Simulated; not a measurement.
Results of LDA (plane waves, PAW) for chalcopyrite AgGaSe₂.

Settings: plane-wave cutoff 520 eV, 8×8×8 k mesh, Fermi–Dirac smearing 0.01 eV, no spin polarisation, scalar-relativistic PAW data made under PBE.

Energies at three volumes about the minimum:

| V (Å³/atom) | E − E_lowest (meV/atom) |
|---|---|
| 22.996 | 2.05 |
| 23.465 | 0.00 |
| 23.934 | 1.90 |

Fit a parabola by hand: where is the minimum, and what is the bulk modulus?

Slopes: (0.00 − 2.05)/(23.465 − 22.996) = -4.371 and (1.90 − 0.00)/(23.934 − 23.465) = 4.051 meV/Å³. Curvature E″ = 2 × (4.051 − (-4.371))/(23.934 − 22.996) = 17.957 meV/Å⁶. From the middle of the first interval, the slope vanishes at V0 = 23.2305 − (-4.371)/17.957 = 23.474 Å³/atom. B = V0 E″ = 23.474 × 17.957 meV/Å³ × 0.1602 GPa per meV/Å³ = 67.5 GPa. The full Birch–Murnaghan fit to all volumes gives V0 = 23.465 Å³/atom and B0 = 67.4 GPa.

Shape and atoms are relaxed at each volume.
